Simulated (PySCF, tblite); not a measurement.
# C₃HNO: protonation, part 2 of 4

tblite 0.8.0 and PySCF 2.14.0. Atoms count from 0. The steps go on from the part before.

## 10. Harmonic vibrations (C₃H₂NO+, [NH+]#CC=C=O): PBE0-D3(BJ)/def2-SVP

Job settings and geometry (Å):

```
{"job": {"xc": "PBE0", "basis": "def2-SVP", "d3": "d3bj", "grid": 2, "kind": "hessian"}, "charge": 1, "multiplicity": 1}
N      2.260748    -0.667185     0.103841
C      1.209069    -0.192724     0.145403
C     -0.024524     0.416552     0.206137
C     -1.171475    -0.268609    -0.008529
O     -2.148027    -0.815341    -0.182866
H     -0.094344     1.489336     0.435781
H      3.183472    -1.086986     0.075679
```

The program printed:

```text
coarse grid: 6648 points
cycle   1  E = -244.5595433778  dE =  1.301e+00  |g| = 6.755e-01  |ddm| = 3.204e+00
cycle   2  E = -244.0943923421  dE =  4.652e-01  |g| = 1.696e+00  |ddm| = 1.463e+00
cycle   3  E = -244.6562691186  dE = -5.619e-01  |g| = 1.251e-01  |ddm| = 1.090e+00
cycle   4  E = -244.6592936754  dE = -3.025e-03  |g| = 5.961e-02  |ddm| = 1.591e-01
cycle   5  E = -244.6601384079  dE = -8.447e-04  |g| = 1.389e-02  |ddm| = 5.656e-02
cycle   6  E = -244.6601652259  dE = -2.682e-05  |g| = 8.029e-03  |ddm| = 1.334e-02
cycle   7  E = -244.6601787772  dE = -1.355e-05  |g| = 1.398e-03  |ddm| = 5.653e-03
cycle   8  E = -244.6601792892  dE = -5.121e-07  |g| = 4.461e-04  |ddm| = 1.844e-03
final grid: 66568 points
cycle   9  E = -244.6984854737  dE =  4.674e-06  |g| = 1.100e-02  |ddm| = 1.912e-02
cycle  10  E = -244.6983854386  dE =  1.000e-04  |g| = 2.521e-02  |ddm| = 2.236e-02
cycle  11  E = -244.6985092770  dE = -1.238e-04  |g| = 1.169e-03  |ddm| = 1.591e-02
cycle  12  E = -244.6985095197  dE = -2.427e-07  |g| = 4.829e-04  |ddm| = 1.043e-03
cycle  13  E = -244.6985095734  dE = -5.367e-08  |g| = 7.122e-05  |ddm| = 3.769e-04
cycle  14  E = -244.6985095744  dE = -9.680e-10  |g| = 3.439e-05  |ddm| = 8.736e-05
cycle  15  E = -244.6985095747  dE = -3.321e-10  |g| = 5.619e-06  |ddm| = 3.923e-05
cycle  16  E = -244.6985095747  dE = -5.969e-12  |g| = 9.709e-07  |ddm| = 5.543e-06
converged SCF energy = -244.6985095747

mode    cm-1
  1     145.3
  2     322.7
  3     416.2
  4     439.4
  5     525.9
  6     629.6
  7     656.2
  8     707.9
  9    1011.4
 10    1107.0
 11    1449.4
 12    2357.0
 13    2422.4
 14    3170.3
 15    3724.3
ZPE 114.153  H(298)-E 130.023  G(298)-E 41.374 kJ/mol  S 297.33 J/(mol K)
```

It took 48 s on 1 thread of Arm Neoverse V1, shared host; peak memory 1.2 GiB.

Zero-point energy 114.15 kJ/mol (xTB gave 107.28).

## 11. Single point (C3H2NO+, [NH+]#CC=C=O): wB97X-D3(BJ)/def2-TZVP

Geometry: PBE0-D3(BJ)/def2-SVP.

Settings changed since step 10:

```diff
@@ -1,2 +1,2 @@
-{"job": {"xc": "PBE0", "basis": "def2-SVP", "d3": "d3bj", "grid": 2, "kind": "hessian"}, "charge": 1, "multiplicity": 1}
+{"job": {"kind": "sp", "xc": "wB97X", "basis": "def2-TZVP", "d3": "d3bj", "grid": 2}, "charge": 1, "multiplicity": 1}
 N      2.260748    -0.667185     0.103841
```

The program printed:

```text
coarse grid: 6648 points
cycle   1  E = -245.1815810589  dE =  1.479e+00  |g| = 7.782e-01  |ddm| = 2.344e+00
cycle   2  E = -245.0396870774  dE =  1.419e-01  |g| = 1.275e+00  |ddm| = 9.384e-01
cycle   3  E = -245.3250216915  dE = -2.853e-01  |g| = 8.285e-02  |ddm| = 5.568e-01
cycle   4  E = -245.3262512450  dE = -1.230e-03  |g| = 2.926e-02  |ddm| = 8.631e-02
cycle   5  E = -245.3264442857  dE = -1.930e-04  |g| = 7.836e-03  |ddm| = 3.171e-02
cycle   6  E = -245.3264604701  dE = -1.618e-05  |g| = 2.831e-03  |ddm| = 8.030e-03
cycle   7  E = -245.3264629968  dE = -2.527e-06  |g| = 1.620e-03  |ddm| = 2.993e-03
final grid: 66568 points
cycle   8  E = -245.3176026292  dE = -2.589e-05  |g| = 6.014e-03  |ddm| = 5.201e-02
cycle   9  E = -245.3175966073  dE =  6.022e-06  |g| = 8.615e-03  |ddm| = 6.232e-03
cycle  10  E = -245.3176086214  dE = -1.201e-05  |g| = 3.990e-04  |ddm| = 3.541e-03
cycle  11  E = -245.3176086384  dE = -1.700e-08  |g| = 3.631e-04  |ddm| = 3.717e-04
cycle  12  E = -245.3176086652  dE = -2.678e-08  |g| = 6.212e-05  |ddm| = 1.869e-04
cycle  13  E = -245.3176086667  dE = -1.455e-09  |g| = 2.512e-05  |ddm| = 6.178e-05
converged SCF energy = -245.3176086667
```

Wall time 4.7 s (1 thread of Arm Neoverse V1, shared host); peak memory 0.58 GiB.

## 12. Single point (C3HNO): wB97X-D3(BJ)/def2-TZVP in acetone

Geometry: PBE0-D3(BJ)/def2-SVP.

Job settings and geometry (Å):

```
{"job": {"kind": "sp", "xc": "wB97X", "basis": "def2-TZVP", "d3": "d3bj", "grid": 2, "solvent": "acetone"}, "charge": 0, "multiplicity": 1}
N      2.275668    -0.672530     0.024638
C      1.228991    -0.179642     0.116274
C     -0.043015     0.430419     0.231817
C     -1.166261    -0.247967     0.013156
O     -2.151325    -0.814815    -0.169059
H     -0.140640     1.485106     0.506942
```

The program printed:

```text
final grid: 61200 points
cycle   1  E = -245.0124240225  dE = -1.293e-03  |g| = 5.786e-02  |ddm| = 1.650e-01
cycle   2  E = -245.0120395332  dE =  3.845e-04  |g| = 7.499e-02  |ddm| = 8.560e-02
cycle   3  E = -245.0131528571  dE = -1.113e-03  |g| = 6.447e-03  |ddm| = 4.066e-02
cycle   4  E = -245.0131689031  dE = -1.605e-05  |g| = 3.657e-03  |ddm| = 1.608e-02
cycle   5  E = -245.0131726941  dE = -3.791e-06  |g| = 1.064e-03  |ddm| = 9.495e-03
cycle   6  E = -245.0131729938  dE = -2.998e-07  |g| = 3.269e-04  |ddm| = 2.047e-03
cycle   7  E = -245.0131730537  dE = -5.986e-08  |g| = 1.233e-04  |ddm| = 1.324e-03
cycle   8  E = -245.0131730648  dE = -1.116e-08  |g| = 3.888e-05  |ddm| = 4.731e-04
cycle   9  E = -245.0131730660  dE = -1.212e-09  |g| = 1.275e-05  |ddm| = 9.278e-05
converged SCF energy = -245.0131730660
```

Wall time 4.2 s (1 thread of Arm Neoverse V1, shared host); peak memory 0.6 GiB.

## 13. Single point (C3H2NO+, [NH+]#CC=C=O): wB97X-D3(BJ)/def2-TZVP in acetone

Geometry: PBE0-D3(BJ)/def2-SVP.

Job settings and geometry (Å):

```
{"job": {"kind": "sp", "xc": "wB97X", "basis": "def2-TZVP", "d3": "d3bj", "grid": 2, "solvent": "acetone"}, "charge": 1, "multiplicity": 1}
N      2.260748    -0.667185     0.103841
C      1.209069    -0.192724     0.145403
C     -0.024524     0.416552     0.206137
C     -1.171475    -0.268609    -0.008529
O     -2.148027    -0.815341    -0.182866
H     -0.094344     1.489336     0.435781
H      3.183472    -1.086986     0.075679
```

The program printed:

```text
final grid: 66568 points
cycle   1  E = -245.4138442214  dE = -7.677e-04  |g| = 4.434e-02  |ddm| = 1.325e-01
cycle   2  E = -245.4136664339  dE =  1.778e-04  |g| = 5.748e-02  |ddm| = 5.163e-02
cycle   3  E = -245.4142136222  dE = -5.472e-04  |g| = 4.355e-03  |ddm| = 2.388e-02
cycle   4  E = -245.4142230215  dE = -9.399e-06  |g| = 2.816e-03  |ddm| = 1.020e-02
cycle   5  E = -245.4142252532  dE = -2.232e-06  |g| = 6.480e-04  |ddm| = 3.124e-03
cycle   6  E = -245.4142255609  dE = -3.078e-07  |g| = 2.388e-04  |ddm| = 1.388e-03
cycle   7  E = -245.4142256185  dE = -5.759e-08  |g| = 1.121e-04  |ddm| = 5.564e-04
cycle   8  E = -245.4142256272  dE = -8.699e-09  |g| = 2.209e-05  |ddm| = 2.211e-04
converged SCF energy = -245.4142256272
```

Wall time 4.5 s (1 thread of Arm Neoverse V1, shared host); peak memory 0.62 GiB.

## 14. Optimising the geometry with GFN2-xTB

This step treats C₃H₂NO+, `N#CCC#[O+]`.

Job settings and geometry (Å):

```
{"job": {"kind": "relax", "xc": "GFN2-xTB", "basis": "xTB"}, "charge": 1, "multiplicity": 1}
N      2.291900    -0.678600     0.019400
C      1.218300    -0.171000     0.093300
C     -0.025600     0.422800     0.235000
C     -1.168800    -0.233300    -0.007400
O     -2.154500    -0.818700    -0.157700
H     -0.151600     1.483400     0.498200
H      0.062400     0.490900    -0.832600
```

The program printed:

```text
step      E/eV     max force
  0    -375.27644    9.411
  1    -372.49756   38.085
  2    -375.92326    4.246
  3    -375.97515    6.939
  4    -376.30580    1.464
  5    -376.43708    1.899
  6    -376.49937    1.688
  7    -376.59305    0.839
  8    -376.65408    1.136
  9    -376.71412    1.716
 10    -376.77351    1.739
 11    -376.82618    1.214
 12    -376.85102    0.511
 13    -376.85837    0.256
 14    -376.86129    0.370
 15    -376.86427    0.188
 16    -376.86691    0.286
 17    -376.86871    0.136
 18    -376.87004    0.185
 19    -376.87264    0.229
 20    -376.87625    0.295
 21    -376.87964    0.306
 22    -376.88155    0.165
 23    -376.88246    0.096
 24    -376.88334    0.096
 25    -376.88421    0.094
 26    -376.88466    0.069
 27    -376.88486    0.044
 28    -376.88499    0.042
 29    -376.88510    0.034
 30    -376.88518    0.024
 31    -376.88523    0.022
 32    -376.88528    0.032
 33    -376.88534    0.028
 34    -376.88537    0.013
 35    -376.88538    0.007
```

Relaxation path: (not every step is listed) (the energy doesn't fall at every step)

```
step  energy from step 0 (eV)  largest force (eV/Å)
   0                   0.0000                9.4114
   1                   2.7789               38.0854
   2                  -0.6468                4.2458
   3                  -0.6987                6.9388
   4                  -1.0294                1.4644
   5                  -1.1606                1.8993
   6                  -1.2229                1.6879
   7                  -1.3166                0.8392
   8                  -1.3776                1.1364
  10                  -1.4971                1.7388
  12                  -1.5746                0.5110
  14                  -1.5849                0.3700
  16                  -1.5905                0.2864
  18                  -1.5936                0.1850
  20                  -1.5998                0.2954
  22                  -1.6051                0.1647
  24                  -1.6069                0.0956
  26                  -1.6082                0.0691
  28                  -1.6086                0.0420
  30                  -1.6087                0.0240
  31                  -1.6088                0.0223
  32                  -1.6088                0.0315
  33                  -1.6089                0.0279
  34                  -1.6089                0.0130
  35                  -1.6089                0.0073
```

Close pairs (by a distance rule), those that changed most:

```
 bond  before (Å)  after (Å)  change (Å)
C1–C2       1.386      1.481      +0.095
N0–C1       1.190      1.133      -0.057
C2–C3       1.340      1.387      +0.047
C3–O4       1.156      1.114      -0.042
C2–H6       1.073      1.106      +0.033
C2–H5       1.100      1.106      +0.006
```

The end geometry stands in the next job.

## 15. Harmonic vibrations with GFN2-xTB

Job settings and geometry (Å):

```
{"job": {"kind": "ir", "xc": "GFN2-xTB", "basis": "xTB"}, "charge": 1, "multiplicity": 1}
N      2.170151    -0.803285     0.292441
C      1.194188    -0.254978     0.116243
C     -0.044905     0.518451    -0.125445
C     -1.163946    -0.292616    -0.003828
O     -2.032779    -0.981464     0.104389
H     -0.073347     1.351038     0.602559
H      0.022653     0.958311    -1.138304
```

The program printed:

```text
mode    cm-1     km/mol
  1     131.0      7.50
  2     364.7      0.73
  3     389.9      2.17
  4     404.6      0.18
  5     585.3      4.62
  6     816.8     53.28
  7     895.5      5.95
  8     981.3      1.16
  9    1018.1     15.16
 10    1177.8    138.32
 11    1248.4    149.54
 12    2334.2   1077.33
 13    2429.4     83.34
 14    2824.0    118.61
 15    2849.2    111.06
ZPE 110.356  H(298)-E 125.653  G(298)-E 37.471 kJ/mol  S 295.76 J/(mol K)
```

The strongest bands and the atoms that carry them (share of the mass-weighted mode):

```
cm⁻¹  km/mol                               atoms
 817    53.3  C2 34 %, H5 21 %, H6 21 %, C3 12 %
1018    15.2  H5 28 %, H6 28 %, C2 19 %, O4 17 %
1178   138.3           C2 42 %, H5 25 %, H6 25 %
1248   149.5           H5 34 %, H6 34 %, C2 28 %
2334  1077.3                    C3 61 %, O4 33 %
2429    83.3                    C1 56 %, N0 39 %
2824   118.6                    H5 46 %, H6 45 %
2849   111.1                    H6 48 %, H5 47 %
```

## 16. Optimising the geometry at PBE0-D3(BJ)/def2-SVP

This step treats C3H2NO+, `N#CCC#[O+]`.

Settings changed since step 15:

```diff
@@ -1,2 +1,2 @@
-{"job": {"kind": "ir", "xc": "GFN2-xTB", "basis": "xTB"}, "charge": 1, "multiplicity": 1}
+{"job": {"xc": "PBE0", "basis": "def2-SVP", "d3": "d3bj", "grid": 1, "kind": "geom"}, "charge": 1, "multiplicity": 1}
 N      2.170151    -0.803285     0.292441
```

The program printed:

```text
step   0  E = -244.65062846  max force = 0.057465
step   1  E = -244.65516725  max force = 0.012586
step   2  E = -244.65539526  max force = 0.001460
step   3  E = -244.65540600  max force = 0.000871
step   4  E = -244.65540949  max force = 0.000808
step   5  E = -244.65541284  max force = 0.000812
step   6  E = -244.65541714  max force = 0.000258
optimisation converged
```

Wall time 12 s (1 thread of Arm Neoverse V1, shared host).

The steps of the relaxation:

```
step  energy from step 0 (eV)  largest force component (eV/Å)
   0                   0.0000                          2.9550
   1                  -0.1235                          0.6472
   2                  -0.1297                          0.0751
   3                  -0.1300                          0.0448
   4                  -0.1301                          0.0415
   5                  -0.1302                          0.0418
   6                  -0.1303                          0.0133
```

Distances of close pairs at the start and the end, largest changes first:

```
 bond  before (Å)  after (Å)  change (Å)
C2–C3       1.387      1.447      +0.060
C1–C2       1.481      1.459      -0.022
N0–C1       1.133      1.155      +0.021
C2–H5       1.106      1.112      +0.006
C2–H6       1.106      1.112      +0.006
C3–O4       1.114      1.113      -0.001
```

The final coordinates are the input of the step that follows.

```
                         at the end point                 value
  point group (found at 0.08 Å tolerance)                    Cs
rotational constants (GHz, main isotopes)  19.241, 2.962, 2.610
```

## 17. Harmonic vibrations (C₃H₂NO+, N#CCC#[O+]): PBE0-D3(BJ)/def2-SVP

Job settings and geometry (Å):

```
{"job": {"xc": "PBE0", "basis": "def2-SVP", "d3": "d3bj", "grid": 2, "kind": "hessian"}, "charge": 1, "multiplicity": 1}
N      2.173527    -0.899770     0.240319
C      1.221471    -0.269882     0.067120
C      0.017783     0.525306    -0.149769
C     -1.163805    -0.278959     0.077509
O     -2.072960    -0.896344     0.253009
H     -0.048574     1.393510     0.542663
H     -0.054264     0.915713    -1.188959
```

The program printed:

```text
coarse grid: 6648 points
cycle   1  E = -244.4196924661  dE =  1.258e+00  |g| = 8.776e-01  |ddm| = 3.175e+00
cycle   2  E = -243.3782119753  dE =  1.041e+00  |g| = 2.402e+00  |ddm| = 2.732e+00
cycle   3  E = -244.6131058493  dE = -1.235e+00  |g| = 9.418e-02  |ddm| = 2.105e+00
cycle   4  E = -244.6147831047  dE = -1.677e-03  |g| = 5.411e-02  |ddm| = 1.603e-01
cycle   5  E = -244.6154681997  dE = -6.851e-04  |g| = 7.140e-03  |ddm| = 5.520e-02
cycle   6  E = -244.6154734225  dE = -5.223e-06  |g| = 5.345e-03  |ddm| = 8.253e-03
cycle   7  E = -244.6154791246  dE = -5.702e-06  |g| = 1.718e-03  |ddm| = 4.623e-03
final grid: 66568 points
cycle   8  E = -244.6553722095  dE =  1.641e-05  |g| = 1.451e-02  |ddm| = 2.093e-02
cycle   9  E = -244.6552120376  dE =  1.602e-04  |g| = 3.266e-02  |ddm| = 2.755e-02
cycle  10  E = -244.6554126160  dE = -2.006e-04  |g| = 1.745e-03  |ddm| = 1.880e-02
cycle  11  E = -244.6554132252  dE = -6.092e-07  |g| = 6.958e-04  |ddm| = 1.843e-03
cycle  12  E = -244.6554133303  dE = -1.051e-07  |g| = 7.709e-05  |ddm| = 4.908e-04
cycle  13  E = -244.6554133316  dE = -1.360e-09  |g| = 2.776e-05  |ddm| = 1.039e-04
cycle  14  E = -244.6554133318  dE = -1.977e-10  |g| = 5.236e-06  |ddm| = 3.545e-05
cycle  15  E = -244.6554133318  dE = -4.263e-12  |g| = 1.198e-06  |ddm| = 6.558e-06
converged SCF energy = -244.6554133318

mode    cm-1
  1     123.4
  2     327.4
  3     366.6
  4     390.6
  5     607.5
  6     887.5
  7     899.0
  8     982.4
  9    1191.7
 10    1299.8
 11    1335.0
 12    2439.0
 13    2451.3
 14    2998.5
 15    3056.2
ZPE 115.774  H(298)-E 131.162  G(298)-E 42.597 kJ/mol  S 297.05 J/(mol K)
```

Wall time 47 s (1 thread of Arm Neoverse V1, shared host); peak memory 1.2 GiB.

Zero-point energy 115.77 kJ/mol (xTB gave 110.36).

## 18. Single point (C3H2NO+, N#CCC#[O+]): wB97X-D3(BJ)/def2-TZVP

Geometry: PBE0-D3(BJ)/def2-SVP.

Settings changed since step 17:

```diff
@@ -1,2 +1,2 @@
-{"job": {"xc": "PBE0", "basis": "def2-SVP", "d3": "d3bj", "grid": 2, "kind": "hessian"}, "charge": 1, "multiplicity": 1}
+{"job": {"kind": "sp", "xc": "wB97X", "basis": "def2-TZVP", "d3": "d3bj", "grid": 2}, "charge": 1, "multiplicity": 1}
 N      2.173527    -0.899770     0.240319
```

The program printed:

```text
coarse grid: 6648 points
cycle   1  E = -245.0212193080  dE =  1.429e+00  |g| = 1.020e+00  |ddm| = 2.304e+00
cycle   2  E = -244.6659815140  dE =  3.552e-01  |g| = 1.827e+00  |ddm| = 1.429e+00
cycle   3  E = -245.2906651647  dE = -6.247e-01  |g| = 1.127e-01  |ddm| = 8.832e-01
cycle   4  E = -245.2927363774  dE = -2.071e-03  |g| = 5.888e-02  |ddm| = 1.288e-01
cycle   5  E = -245.2931864801  dE = -4.501e-04  |g| = 3.255e-02  |ddm| = 4.628e-02
cycle   6  E = -245.2933920713  dE = -2.056e-04  |g| = 4.311e-03  |ddm| = 2.693e-02
cycle   7  E = -245.2933994611  dE = -7.390e-06  |g| = 1.320e-03  |ddm| = 9.506e-03
final grid: 66568 points
cycle   8  E = -245.2854041108  dE = -2.852e-05  |g| = 5.815e-03  |ddm| = 5.834e-02
cycle   9  E = -245.2853974293  dE =  6.681e-06  |g| = 8.753e-03  |ddm| = 5.996e-03
cycle  10  E = -245.2854099196  dE = -1.249e-05  |g| = 4.518e-04  |ddm| = 3.410e-03
cycle  11  E = -245.2854099650  dE = -4.548e-08  |g| = 3.298e-04  |ddm| = 4.673e-04
cycle  12  E = -245.2854099869  dE = -2.189e-08  |g| = 1.229e-04  |ddm| = 2.944e-04
cycle  13  E = -245.2854099909  dE = -3.951e-09  |g| = 2.729e-05  |ddm| = 9.433e-05
converged SCF energy = -245.2854099909
```

Run time: 4.9 s. Hardware: 1 thread of Arm Neoverse V1, shared host; peak memory 0.61 GiB.

[end of part 2 of 4]
